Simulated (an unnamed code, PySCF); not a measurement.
Size of the dipole moment: 12 cases among organics with nitrogen, in D, species as SMILES. Terms: spin-orbit terms left out; 6-31G* and kin with 6d, 5d where marked; non-relativistic; 6-311+G** with 5d; no dispersion term unless named. First-principles rows: single points at B3LYP-D3(BJ) geometries (unnamed code).

Measured values: NIST CCCBDB, as tabulated in the package chemicals; dipoles are vibrational averages and may belong to another conformer or a mix. 

```
species                           atoms  measured  error of B3LYP/6-31G* (unnamed code)  error of M06-2X/6-311+G** (PySCF)  error of B3PW91/6-31G* (5d) (PySCF)
--------------------------------  -----  --------  ------------------------------  ---------------------------------  -----------------------------------
C#N (CHN) [formonitrile]              3      2.98                           -0.08                               0.09                                -0.06
C=N (CH3N)                            5      2.00                           -0.05                               0.19                                -0.02
CC#N                                  6      3.92                           -0.12                               0.12                                -0.09
[N+](C)#[C-]                          6      3.85                           -0.19                               0.01                                -0.14
NC (CH5N) [methanamine]               7      1.31                            0.10                               0.15                                 0.13
c1ccc[nH]1                           10      1.84                            0.07                               0.06                                 0.09
CCN [ethanamine]                     10      1.22                            0.16                               0.23                                 0.18
C/C=C\C#N                            10      4.08                            0.06                               0.25                                 0.09
CNC                                  10      1.03                           -0.03                               0.07                                -0.01
c1ccccn1 [pyridine]                  11      2.19                           -0.01                               0.16                                 0.01
NC1CC1                               11      1.19                            0.13                               0.14                                 0.15
CN(C)C [N,N-dimethylmethanamine]     13      0.61                           -0.05                               0.06                                -0.02
```

| level | cases | mean signed error | mean absolute error | median absolute error | largest absolute error |
|---|---|---|---|---|---|
| B3LYP/6-31G* (unnamed code) | 12 | -0.001 | 0.088 | 0.075 | 0.19 |
| M06-2X/6-311+G** (PySCF) | 12 | 0.128 | 0.128 | 0.130 | 0.25 |
| B3PW91/6-31G* (5d) (PySCF) | 12 | 0.026 | 0.083 | 0.090 | 0.18 |

B3LYP/6-31G* lies above in 5 of 12 cases and within 0.1 D in 8; mean signed error -0.001 D, mean absolute 0.088 D (0.096 over the 9 cases of up to 10 atoms, 0.063 over the larger). These figures hold for the species listed.

How the rows were picked: cases drawn at random among the computed members of the class that have a tabulated value. The batch they came from held 17 cases of this property in the class: 15 with a tabulated value, 0 with clean coupled cluster alone, 2 with neither, which enter no statistics. The levels are drawn from those run on every case listed, the commonest habits more often. No case is left out for the size of its miss. Left out are saddle points of the reference geometry, anions that the best level run finds unbound, excited spin states, species near biochemistry, 298 K rows of species without real B3LYP wavenumbers, cases with under five habitual levels, runs that failed or that the program found above a lower state of the same kind, table entries that another table contradicts, and a share of species set aside by lot.
